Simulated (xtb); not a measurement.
xtb input (GFN2-xTB):

```bash
xtb mol.xyz --gfn 2 --ohess tight --chrg -1 --uhf 1
```
mol.xyz:
```
2

Si     0.73234996     0.02701204     0.02535579
O     -0.72262691    -0.00706809     0.03201889
```

End of the output:

```
   ------------------------------------------------------------------------

         :::::::::::::::::::::::::::::::::::::::::::::::::::::
         ::                  THERMODYNAMIC                  ::
         :::::::::::::::::::::::::::::::::::::::::::::::::::::
         :: total free energy          -5.888288962939 Eh   ::
         ::.................................................::
         :: total energy               -5.869902852618 Eh   ::
         :: zero point energy           0.002392479021 Eh   ::
         :: G(RRHO) w/o ZPVE           -0.020778589342 Eh   ::
         :: G(RRHO) contrib.           -0.018386110321 Eh   ::
         :::::::::::::::::::::::::::::::::::::::::::::::::::::

optimized geometry written to: xtbopt.xyz

           -------------------------------------------------
Note: The following floating-point exceptions are signalling: IEEE_DENORMAL
normal termination of xtb
          | TOTAL ENERGY               -5.869902852618 Eh   |
          | TOTAL ENTHALPY             -5.864175315498 Eh   |
          | TOTAL FREE ENERGY          -5.888288962939 Eh   |
          | GRADIENT NORM               0.000161263228 Eh/α |
          | HOMO-LUMO GAP               0.000000000102 eV   |
           -------------------------------------------------

------------------------------------------------------------------------
------------------------------------------------------------------------
 total:
 SCF:
 ANC optimizer:
 analytical hessian:
```
